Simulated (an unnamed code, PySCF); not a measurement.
Pair of molecules: HCl (SMILES Cl) (first 2 atoms) with HCl (SMILES Cl); geometry from B3LYP-D3(BJ)/def2-TZVP.
(charge 0, multiplicity 1):
```
atom    x (Å)    y (Å)    z (Å)
----  -------  -------  -------
Cl     0.1615   0.4701   0.0703
H     -0.6097  -0.4458  -0.3928
Cl    -0.6920  -0.9848   3.4172
H     -0.2724  -0.3394   2.3842
```

Basis-set superposition error: the interaction energy with monomers in their own basis, and in the dimer's basis (counterpoise).

Run with the unnamed code; PySCF for 6-31G* rows, M06-2X. Each number belongs to the level named beside it.

| level | uncorrected (kcal/mol) | counterpoise (kcal/mol) | difference |
|---|---|---|---|
| HF/6-31G* | -0.43 | -0.14 | 0.29 |
| HF/aug-cc-pV(D+d)Z | -0.32 | -0.13 | 0.19 |
| B3LYP/6-31G* | -1.64 | -1.37 | 0.27 |
| M06-2X/def2-TZVPPD | -1.81 | -1.71 | 0.10 |
| CAM-B3LYP/def2-TZVPPD | -1.62 | -1.54 | 0.08 |
| wB97X-V/def2-TZVPPD | -1.96 | -1.89 | 0.07 |
| wB97M-V/def2-TZVPPD | -1.91 | -1.85 | 0.06 |
| CCSD/aug-cc-pV(D+d)Z | -1.87 | -1.11 | 0.76 |
| CCSD/aug-cc-pV(T+d)Z | -1.85 | -1.46 | 0.39 |
| CCSD(T)/aug-cc-pV(D+d)Z | -2.14 | -1.30 | 0.83 |

The error is largest for CCSD(T)/aug-cc-pV(D+d)Z (0.83 kcal/mol) and smallest for wB97M-V/def2-TZVPPD (0.06 kcal/mol).
